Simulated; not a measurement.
# CH2BN: energy of protonation at one site

A script is to give the energy of protonation at one site; the system is CH2BN. SMILES: B1C=N1.

Computed with an electronic-structure code through its Python package. Level of theory: PBE0/cc-pVDZ.

## Step 1: The structure

Bond lengths: B1–C2 1.414 Å, B1–N3 1.350 Å, C2–N3 1.363 Å, B1–H4 1.177 Å, C2–H5 1.082 Å. Angles: B1–C2–N3 58.1°, B1–C2–H5 151.1°, N3–C2–H5 150.7°, C2–B1–N3 59.1°, C2–B1–H4 147.2°, N3–B1–H4 153.7°, B1–N3–C2 62.8°.

No structure file is read: the coordinates are typed or built in the script.

## Step 2: Script

ch2bn_pa.py

```python
"""Adding a proton to CH2BN."""

import warnings

import dft
from ase import Atoms
import numpy as np

warnings.simplefilter("ignore", dft.DeckWarning)

atoms = Atoms(["B", "C", "N", "H", "H"], positions=[
    (-0.6111, -0.2304, -0.2367),
    (0.6461, 0.2084, 0.2393),
    (0.3011, -1.1104, 0.227),
    (-1.6502, 0.0644, -0.7037),
    (1.364, 0.9943, 0.4327),
])
mol = dft.Crystal.molecule_from_ase(atoms)

model = mol.calculation()
model = model.basis(gaussian="cc-pVDZ")
model = model.functional("PBE0")
symbols = [site.symbol for site in mol.cartesian_sites]
start = np.array([site.position_ang for site in mol.cartesian_sites], dtype=float)
data = model.relax(force_tolerance=0.01, max_steps=100).run().report
end = np.array(data["positions_ang"])

# put the proton on the side away from the neighbours, slightly off axis
away = sum((end[2] - end[j]) / np.linalg.norm(end[2] - end[j]) for j in [0, 1]) + np.array([0.15, 0.1, -0.2])
proton = end[2] + 1.0 * away / np.linalg.norm(away)
acid = dft.Crystal.molecule()
for symbol, place in zip(symbols, end):
    acid = acid.atom(symbol, place.tolist())
acid = acid.atom("H", proton.tolist())
protonated = (
    acid.calculation()
    .basis(gaussian="cc-pVDZ")
    .functional("PBE0")
    .charge(1)
    .relax(force_tolerance=0.01, max_steps=80)
)
after = protonated.run().report
xyz = np.array(after["positions_ang"])
reach = np.linalg.norm(xyz[:-1] - xyz[-1], axis=1)
print(f"base {data['free_energy_ev']:.5f} eV, protonated {after['free_energy_ev']:.5f} eV")
print(f"the proton ends {reach.min():.3f} A from {symbols[reach.argmin()]}{reach.argmin()}")
print(f"electronic proton affinity {96.485332 * (data['free_energy_ev'] - after['free_energy_ev']):.1f} kJ/mol")
```

## Step 3: Launch

The run is started by

```
> python ch2bn_pa.py
```

What it wrote:

```text
base -3230.25494 eV, protonated -3239.06794 eV
the proton ends 1.030 A from N2
electronic proton affinity 850.3 kJ/mol
```

Wall time 20 s (1 thread of Arm Neoverse V1, shared host); peak memory 0.2 GiB.

## Step 4: What the script built

Run 2 starts from these 6 atoms:

```xyz
6

B    -0.675   -0.132   -0.278
C     0.620    0.297    0.209
N     0.360   -0.989    0.242
H    -1.772   -0.092   -0.733
H     1.517    0.842    0.519
H     0.771   -1.893    0.357
```

## Step 5: Run by run

The 2 runs, in the order started:

| run | system | relax.max_steps | energy (eV) | SCF cycles in all | CPU time (s) |
| --- | --- | --- | --- | --- | --- |
| 1 | CH2BN | 100 | -3230.2549 | 64 | 10 |
| 2 | CH3BN, charge +1 | 80 | -3239.0679 | 52 | 9.2 |

Totals carry meaning only in balanced differences at one level of theory.

## Step 6: How the relaxation of run 1 went

The steps of the relaxation:

```csv
step,energy from step 1 (eV),largest force component (eV/Å)
1,0.0000,3.6179
2,-0.3586,1.7972
3,-0.5401,1.3524
4,-0.5610,0.2753
5,-0.5625,0.0650
6,-0.5627,0.0325
7,-0.5627,0.0105
8,-0.5627,0.0005
```

Step 1 is the start.

Before: Bond lengths: B1–C2 1.414 Å, B1–N3 1.350 Å, C2–N3 1.363 Å, B1–H4 1.177 Å, C2–H5 1.082 Å. Angles: B1–C2–N3 58.1°, B1–C2–H5 151.1°, N3–C2–H5 150.7°, C2–B1–N3 59.1°, C2–B1–H4 147.2°, N3–B1–H4 153.7°, B1–N3–C2 62.8°.

After: Bond lengths: B1–C2 1.448 Å, B1–N3 1.441 Å, C2–N3 1.312 Å, B1–H4 1.188 Å, C2–H5 1.095 Å. Angles: B1–C2–N3 62.7°, B1–C2–H5 167.3°, N3–C2–H5 130.0°, C2–B1–N3 54.0°, C2–B1–H4 160.8°, N3–B1–H4 145.2°, B1–N3–C2 63.3°.

## Step 7: How the relaxation of run 2 went

The steps of the relaxation:

```
step  energy from step 1 (eV)  largest force component (eV/Å)
   1                   0.0000                          2.2758
   2                  -0.1101                          0.9220
   3                  -0.1386                          0.3101
   4                  -0.1422                          0.4193
   5                  -0.1441                          0.0457
   6                  -0.1442                          0.0078
```

Step 1 is the start.

Before: Bond lengths: B1–C2 1.448 Å, B1–N3 1.441 Å, C2–N3 1.312 Å, B1–H4 1.188 Å, C2–H5 1.095 Å, N3–H6 1.000 Å. Angles: B1–C2–N3 62.7°, B1–C2–H5 167.3°, N3–C2–H5 130.0°, C2–B1–N3 54.0°, C2–B1–H4 160.8°, N3–B1–H4 145.2°, B1–N3–C2 63.3°, B1–N3–H6 151.0°, C2–N3–H6 143.9°.

After: Bond lengths: B1–C2 1.504 Å, B1–N3 1.432 Å, C2–N3 1.297 Å, B1–H4 1.181 Å, C2–H5 1.095 Å, N3–H6 1.030 Å. Angles: B1–C2–N3 61.0°, B1–C2–H5 166.1°, N3–C2–H5 132.9°, C2–B1–N3 52.4°, C2–B1–H4 161.2°, N3–B1–H4 146.4°, B1–N3–C2 66.7°, B1–N3–H6 156.5°, C2–N3–H6 136.8°.

## Step 8: What came out

```
                             quantity         value
           electronic proton affinity  850.3 kJ/mol
                        runs compared             2
     moves of the relaxation of run 1             7
               energy gained in run 1      0.563 eV
last largest force component of run 1   0.0005 eV/Å
     moves of the relaxation of run 2             5
               energy gained in run 2      0.144 eV
last largest force component of run 2   0.0078 eV/Å
```

**Reading.** Run 1: After 7 moves the largest shift is 0.233 Å, of atom 5 (H). Run 2: After 5 moves the largest shift is 0.070 Å. The proton is put on one chosen atom, which needn't be the most basic site, so the molecule's proton affinity can be higher; the ends are stationary points, not checked by frequencies, and zero-point and thermal terms count only where printed.
